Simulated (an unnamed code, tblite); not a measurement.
Adding an electron: C4H5⁺ (the lowest singlet isomer of a short search). Total charge 1; singlet. Geometry: PBE-D4/def2-SVP. The unnamed code, gas phase; energy differences of separate SCF runs; the reduced species was run as a doublet alone.

Cartesian coordinates in Å:
```
C -1.033 0.177 1.045
C -0.041 -0.040 0.098
C 0.693 0.387 -1.085
C -0.281 -0.963 1.107
H 1.570 -0.252 -1.292
H -1.839 0.802 1.460
H -0.048 -1.915 1.608
H -0.005 0.350 -1.954
H 0.983 1.454 -0.986
```

The xTB rows come from tblite. The structure comes from a short search, and lower isomers may exist.

```tsv
level	−HOMO (eV)	−LUMO (eV)	vertical EA (eV)	HOMO–LUMO gap (eV)
GFN1-xTB	19.23	14.53	10.68	4.70
r2SCAN-D4/def2-TZVP	14.58	8.03	5.06	6.55
PBE0-D4/def2-TZVP	15.73	7.19	5.01	8.55
```

Problem. Estimate the rows for GFN2-xTB, PBE-D4/def2-TZVP.

Solution. 
| level | −HOMO (eV) | −LUMO (eV) | vertical EA (eV) | HOMO–LUMO gap (eV) |
| --- | --- | --- | --- | --- |
| GFN2-xTB | 17.95 | 13.81 | 9.81 | 4.14 |
| PBE-D4/def2-TZVP | 14.30 | 8.40 | 5.05 | 5.90 |

  Raw xTB energy differences between charge states are shifted by several eV; the methods need an empirical correction for them.

The unnamed code was a development build.
